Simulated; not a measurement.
# C4H5N (SMILES C=CCC#N): energies and forces away from the minimum

The task here is to estimate one member of a computed series from the others.

Method: single points with forces in def2-TZVPP; program: unnamed code, Gaussian basis.

Levels: PBE-D4, r2SCAN-D4, PBE0-D4, wB97M-V, Hartree-Fock, MP2, CCSD, CCSD(T). Each coordinate is moved by a Gaussian draw of the width named (0.7 of it for atoms other than hydrogen): 0.02, 0.12, 0.04, 0.02 Å.

Correlated methods freeze the cores.

2 further runs of the same task are left out: 2 set aside as unsound or not needed.

## The system as given

SMILES `C=CCC#N`, 10 atoms, charge 0, spin multiplicity 1.

Atoms are counted from 1 here; the program's logs count them from 0.

Bond lengths: C1–C2 1.339 Å, C1–H6 1.043 Å, C1–H7 1.105 Å, C2–C3 1.494 Å, C2–H8 1.107 Å, C3–C4 1.462 Å, C3–H9 1.058 Å, C3–H10 1.142 Å, C4–N5 1.169 Å. Angles: C2–C1–H6 124.1°, C2–C1–H7 117.3°, H6–C1–H7 117.9°, C1–C2–C3 122.7°, C1–C2–H8 122.2°, C3–C2–H8 115.0°, C2–C3–C4 114.3°, C2–C3–H9 110.8°, C2–C3–H10 106.5°, C4–C3–H9 113.4°, C4–C3–H10 106.4°, H9–C3–H10 104.7°, C3–C4–N5 172.8°.

Geometry (Å):

```mol
C4H5N
  3D, bonds by distance, orders not assigned

 10  9  0  0  0  0  0  0  0  0999 V2000
   -1.0540   -0.7809    1.0632 C   0  0
   -0.2020    0.1625    0.6429 C   0  0
    0.7495   -0.0543   -0.4889 C   0  0
    0.6868    0.9682   -1.5314 C   0  0
    0.4959    1.7496   -2.3794 N   0  0
   -1.1960   -1.6963    0.5834 H   0  0
   -1.7539   -0.5074    1.8737 H   0  0
   -0.1136    1.1441    1.1470 H   0  0
    0.6701   -1.0402   -0.8633 H   0  0
    1.8002    0.0034   -0.0443 H   0  0
  1  2  8  0
  1  6  8  0
  1  7  8  0
  2  3  8  0
  2  8  8  0
  3  4  8  0
  3  9  8  0
  3 10  8  0
  4  5  8  0
M  END
```

Set-up of the first run:

Input file pre/in.yaml:

```yaml
crystal:
  periodic: [false, false, false]
  atoms:
    - {symbol: C, position_ang: [-1.054000, -0.780900, 1.063200]}
    - {symbol: C, position_ang: [-0.202000, 0.162500, 0.642900]}
    - {symbol: C, position_ang: [0.749500, -0.054300, -0.488900]}
    - {symbol: C, position_ang: [0.686800, 0.968200, -1.531400]}
    - {symbol: N, position_ang: [0.495900, 1.749600, -2.379400]}
    - {symbol: H, position_ang: [-1.196000, -1.696300, 0.583400]}
    - {symbol: H, position_ang: [-1.753900, -0.507400, 1.873700]}
    - {symbol: H, position_ang: [-0.113600, 1.144100, 1.147000]}
    - {symbol: H, position_ang: [0.670100, -1.040200, -0.863300]}
    - {symbol: H, position_ang: [1.800200, 0.003400, -0.044300]}
basis:
  gaussian: {orbitals: def2-SVP}
hamiltonian: {xc: pbe, dispersion: d4}
relax: {f_tol: 0.03, max_steps: 250}
```

The command line of these runs was not kept.

Steps of the session up to this table: A first relaxation in a small basis; Finding the minimum; The minimum at every level; Structure 1, width 0.02 Å; Structure 2, width 0.12 Å; Structure 3, width 0.04 Å; Structure 4, width 0.02 Å.

One table of the session follows, with a row left open; its other results are not shown here.

```
   method  RMS force component (eV/Å)  angle to CCSD(T) forces (°)  dipole (D)
   PBE-D4                       0.710                         16.6        3.92
r2SCAN-D4                       0.772                         19.4        4.03
  PBE0-D4                           ?                            ?           ?
  wB97M-V                       0.913                         31.1        4.00
  CCSD(T)                       0.762                    reference        3.88
```

Estimate the missing values for PBE0-D4.

The run gave: RMS force component (eV/Å): 0.835; angle to CCSD(T) forces (°): 28.2; dipole (D): 4.02. In the column «RMS force component (eV/Å)» it lies between r2SCAN-D4 (0.772) and wB97M-V (0.913).

Run times: 38 timed runs behind this (inputs of 10 atoms) took 1.5 s to 7.9 min of wall time each (median 3.2 s), on 4 threads (processor not recorded). Among them: PBE-D4/def2-TZVPP (7 runs), 1.5 to 2.9 s each; r2SCAN-D4/def2-TZVPP (7 runs), 2.8 to 3.2 s each; PBE0-D4/def2-TZVPP (7 runs), 2.8 to 5.5 s each; wB97M-V/def2-TZVPP (7 runs), 4.9 to 8.5 s each; PBE0-D4/def2-TZVP relaxation, 21 s; CCSD(T)/def2-TZVPP (7 runs), 48 s to 7.9 min each. Each time covers all that its run computed. The program was a development build.
